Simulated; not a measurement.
How far each method lies from RCCSDT(Q) for C–C–SiH, quartet

Geometry: that of the C–C–SiH, doublet, kept fixed.

```yaml
atoms:
  - { symbol: C, position_ang: [0.0000, 0.0103, 1.9196] }
  - { symbol: C, position_ang: [0.0000, 0.1346, 0.6485] }
  - { symbol: Si, position_ang: [0.0000, -0.1018, -1.0294] }
  - { symbol: H, position_ang: [0.0000, 1.1093, -1.9186] }
```

Basis cc-pVDZ. Only valence electrons are correlated (noble-gas cores frozen), which leaves 13 electrons in 44 orbitals. R marks a restricted (for open shells ROHF) determinant, U an unrestricted one.

Full CI isn't at hand for all of this; RCCSDT(Q) serves as the reference, and is uncertain by about the last step of the cluster series. The frozen core follows each run's orbitals, which can shift R against U totals by a few meV.

Unrestricted rows (U) aren't spin-pure: their determinants' ⟨S²⟩ exceeds S(S+1) by up to 0.59, so they mix in states of higher spin. For open shells CISD is restricted-active-space CI with the open shells as a complete middle space.

The UHF ⟨S²⟩ is 4.337 and the T1 diagnostic (RCCSD) is 0.0481. The largest doubles amplitude (RCCSD) is 0.076. The T1 diagnostic (UCCSD) is 0.0622.

```csv
level,E − E(RCCSDT(Q)) (mEh),share of correlation (%),wall time
RHF†,349.11,–,–
UHF,306.96,12.14,–
RMP2,46.78,86.61,–
UMP2,71.04,79.67,–
CISD†,79.64,–,13 s
RCCSD,19.40,94.45,–
UCCSD,17.84,94.89,–
RCCSD(T),3.09,99.11,16 s
UCCSD(T),4.30,98.77,12 s
BCCD(T),3.16,99.10,14 s
RCCSDT,1.82,99.48,–
UCCSDT,1.45,99.58,–
UCCSDT(Q),0.01,100.00,69 s
```

A dagger marks rows that describe another state than the reference (another or a broken symmetry, a higher spin or other natural occupations), so the difference isn't the method's error.

The correlation energy at RCCSDT(Q), counted from the determinant under the R cluster runs, is -9.507 eV. That run took 81 s on 1 thread of Intel Xeon Platinum 8488C, shared host.

Times hold each run's SCF and search for its determinant on a shared host, so for small cases they say little of a method's own cost; they ran on 1 thread of Intel Xeon Platinum 8488C.
